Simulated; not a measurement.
**Molecular dynamics of FH₅SSi**

input.yaml

```yaml
crystal:
  periodic: [false, false, false]
  atoms:
    - { symbol: Si, position_ang: [-0.220172, 0.027103, -0.14437] }
    - { symbol: F, position_ang: [-0.174783, 0.074083, 1.802056] }
    - { symbol: H, position_ang: [1.202574, -0.386372, 0.047415] }
    - { symbol: H, position_ang: [-0.257669, 1.453249, -0.541467] }
    - { symbol: H, position_ang: [-0.636905, -0.886264, -1.251311] }
    - { symbol: S, position_ang: [-2.511531, 0.041541, 0.672837] }
    - { symbol: H, position_ang: [-2.707997, -1.290395, 0.69496] }
    - { symbol: H, position_ang: [-1.281317, 0.094253, 1.820379] }
basis:
  gaussian: { orbitals: "6-31G*" }
hamiltonian:
  xc: pbe0
md:
  timestep: 0.5
  n_steps: 200
  ensemble: nve
  temperature: 300.0
  initial_velocities: maxwell_boltzmann
  seed: 5689
```

Launched with:

```bash
$ dft run input.yaml --threads 1 --pin off --max-ram 2048MiB --backend cpu --events-out ev --progress --plain --runs-dir out
```

It starts at the highest image of a converged band, a first-order saddle point between two minima.

Output, in part (one step line in 7, the closing report, with atoms numbered from 0):

```
md step     0: t =     0.00 fs  T =   300.0 K  F+E_penalty+E_count = -21499.56134548 eV  E_kin = 0.232668 eV  conserved = -21499.32867749 eV  (23 SCF iters)
md step     7: t =     3.50 fs  T =   177.1 K  F+E_penalty+E_count = -21499.46535352 eV  E_kin = 0.137357 eV  conserved = -21499.32799656 eV  (23 SCF iters)
md step    14: t =     7.00 fs  T =   169.3 K  F+E_penalty+E_count = -21499.45974140 eV  E_kin = 0.131341 eV  conserved = -21499.32840069 eV  (24 SCF iters)
md step    21: t =    10.50 fs  T =   117.6 K  F+E_penalty+E_count = -21499.41915835 eV  E_kin = 0.091168 eV  conserved = -21499.32799021 eV  (24 SCF iters)
md step    28: t =    14.00 fs  T =   202.3 K  F+E_penalty+E_count = -21499.48538428 eV  E_kin = 0.156865 eV  conserved = -21499.32851924 eV  (24 SCF iters)
md step    35: t =    17.50 fs  T =   160.7 K  F+E_penalty+E_count = -21499.45287705 eV  E_kin = 0.124668 eV  conserved = -21499.32820865 eV  (23 SCF iters)
md step    42: t =    21.00 fs  T =   114.1 K  F+E_penalty+E_count = -21499.41669728 eV  E_kin = 0.088489 eV  conserved = -21499.32820852 eV  (22 SCF iters)
md step    49: t =    24.50 fs  T =    84.7 K  F+E_penalty+E_count = -21499.39397641 eV  E_kin = 0.065699 eV  conserved = -21499.32827745 eV  (22 SCF iters)
md step    56: t =    28.00 fs  T =   104.8 K  F+E_penalty+E_count = -21499.40947645 eV  E_kin = 0.081301 eV  conserved = -21499.32817587 eV  (23 SCF iters)
md step    63: t =    31.50 fs  T =   178.3 K  F+E_penalty+E_count = -21499.46674978 eV  E_kin = 0.138319 eV  conserved = -21499.32843121 eV  (24 SCF iters)
md step    70: t =    35.00 fs  T =   136.8 K  F+E_penalty+E_count = -21499.43423064 eV  E_kin = 0.106109 eV  conserved = -21499.32812209 eV  (24 SCF iters)
md step    77: t =    38.50 fs  T =   140.8 K  F+E_penalty+E_count = -21499.43763535 eV  E_kin = 0.109191 eV  conserved = -21499.32844459 eV  (23 SCF iters)
md step    84: t =    42.00 fs  T =    99.3 K  F+E_penalty+E_count = -21499.40494592 eV  E_kin = 0.076981 eV  conserved = -21499.32796444 eV  (23 SCF iters)
md step    91: t =    45.50 fs  T =   213.7 K  F+E_penalty+E_count = -21499.49423303 eV  E_kin = 0.165720 eV  conserved = -21499.32851296 eV  (24 SCF iters)
md step    98: t =    49.00 fs  T =   180.0 K  F+E_penalty+E_count = -21499.46772028 eV  E_kin = 0.139625 eV  conserved = -21499.32809496 eV  (23 SCF iters)
md step   105: t =    52.50 fs  T =   204.1 K  F+E_penalty+E_count = -21499.48684629 eV  E_kin = 0.158310 eV  conserved = -21499.32853603 eV  (23 SCF iters)
md step   112: t =    56.00 fs  T =    92.2 K  F+E_penalty+E_count = -21499.39939093 eV  E_kin = 0.071495 eV  conserved = -21499.32789622 eV  (23 SCF iters)
md step   119: t =    59.50 fs  T =   170.0 K  F+E_penalty+E_count = -21499.46034533 eV  E_kin = 0.131836 eV  conserved = -21499.32850897 eV  (24 SCF iters)
md step   126: t =    63.00 fs  T =   155.9 K  F+E_penalty+E_count = -21499.44896730 eV  E_kin = 0.120896 eV  conserved = -21499.32807177 eV  (24 SCF iters)
md step   133: t =    66.50 fs  T =   214.2 K  F+E_penalty+E_count = -21499.49452265 eV  E_kin = 0.166100 eV  conserved = -21499.32842241 eV  (29 SCF iters)
md step   140: t =    70.00 fs  T =   196.1 K  F+E_penalty+E_count = -21499.48001087 eV  E_kin = 0.152058 eV  conserved = -21499.32795328 eV  (27 SCF iters)
md step   147: t =    73.50 fs  T =   378.8 K  F+E_penalty+E_count = -21499.62215322 eV  E_kin = 0.293764 eV  conserved = -21499.32838962 eV  (28 SCF iters)
md step   154: t =    77.00 fs  T =   664.7 K  F+E_penalty+E_count = -21499.84366928 eV  E_kin = 0.515525 eV  conserved = -21499.32814450 eV  (27 SCF iters)
md step   161: t =    80.50 fs  T =  1064.7 K  F+E_penalty+E_count = -21500.15411049 eV  E_kin = 0.825758 eV  conserved = -21499.32835234 eV  (24 SCF iters)
md step   168: t =    84.00 fs  T =  1469.0 K  F+E_penalty+E_count = -21500.46804866 eV  E_kin = 1.139286 eV  conserved = -21499.32876286 eV  (27 SCF iters)
md step   175: t =    87.50 fs  T =  1627.3 K  F+E_penalty+E_count = -21500.59058943 eV  E_kin = 1.262075 eV  conserved = -21499.32851490 eV  (28 SCF iters)
md step   182: t =    91.00 fs  T =  1560.5 K  F+E_penalty+E_count = -21500.53895155 eV  E_kin = 1.210270 eV  conserved = -21499.32868124 eV  (28 SCF iters)
md step   189: t =    94.50 fs  T =  1478.2 K  F+E_penalty+E_count = -21500.47420619 eV  E_kin = 1.146455 eV  conserved = -21499.32775079 eV  (27 SCF iters)
md step   196: t =    98.00 fs  T =  1898.2 K  F+E_penalty+E_count = -21500.80118740 eV  E_kin = 1.472191 eV  conserved = -21499.32899658 eV  (24 SCF iters)
md step   200: t =   100.00 fs  T =  2019.0 K  F+E_penalty+E_count = -21500.89431749 eV  E_kin = 1.565866 eV  conserved = -21499.32845150 eV  (24 SCF iters)
Total energy: -21500.89434251 eV, -790.1432932577 hartree
Atom 0 at     0.024516     0.065236    -0.019479 Å, force     0.491586    -0.164313    -1.028600 eV/Å
Atom 1 at    -0.007768    -0.022529     1.540010 Å, force     0.566432    -0.083718     2.139145 eV/Å
Atom 2 at     1.426673    -0.110531    -0.440240 Å, force     0.388429     0.264227    -0.105365 eV/Å
Atom 3 at    -0.570687     1.319968    -0.437704 Å, force     0.035246     0.593831    -0.505689 eV/Å
Atom 4 at    -0.636801    -1.100319    -0.568165 Å, force    -0.490216    -0.561462    -0.522060 eV/Å
Atom 5 at    -2.746150     0.046366     0.698742 Å, force    -0.727440    -0.768259    -0.474558 eV/Å
Atom 6 at    -2.972120    -1.192132     1.213502 Å, force     0.063282     0.436817    -0.084749 eV/Å
Atom 7 at    -3.431566     0.672484     1.637872 Å, force    -0.327318     0.282877     0.581876 eV/Å
Dipole moment:    -0.247058    -0.029298     0.063952 e Å
```

The run went to its last step. The conserved energy stayed within 0.13 meV per atom of its start (net change 0.028 meV per atom), so the integration is sound. The kinetic energy rose, since the run started high on the potential surface and went downhill. It ends in pieces (FH3Si + H2S), so much of that is their flight and rotation, not heat. A run of 0.1 ps of so small a system gives no equilibrium averages. The orbitals stay closed-shell, which can raise the energy where a bond breaks towards radicals; this wasn't checked here.

Between its relaxed ends the band would form Si1–S6, F2–H8 and break Si1–F2, S6–H8. These pairs go: Si1–S6 2.43 → 2.86 Å, F2–H8 1.11 → 3.49 Å, Si1–F2 1.95 → 1.56 Å, S6–H8 1.68 → 1.32 Å. In the last frame they stand as before the step (other bonds may differ from the relaxed reactants and products). These pairs come and go: their bonding changes 9 times, last at 94 of 100 fs, so the outcome isn't settled. It ends as FH3Si + H2S. Pairs count as bonded within 1.25 times the sum of covalent radii (0.12 Å more for H–H).

Last frame:

```xyz
8
Properties=species:S:1:pos:R:3
Si 0.025 0.065 -0.019
F -0.008 -0.022 1.540
H 1.427 -0.111 -0.440
H -0.571 1.320 -0.438
H -0.637 -1.100 -0.568
S -2.746 0.046 0.699
H -2.972 -1.192 1.214
H -3.432 0.672 1.638
```

Run time: 9.8 min on 1 thread of AMD EPYC 7R43 64-Core Processor (Zen 3), with other jobs on the host, peak memory 0.14 GiB.
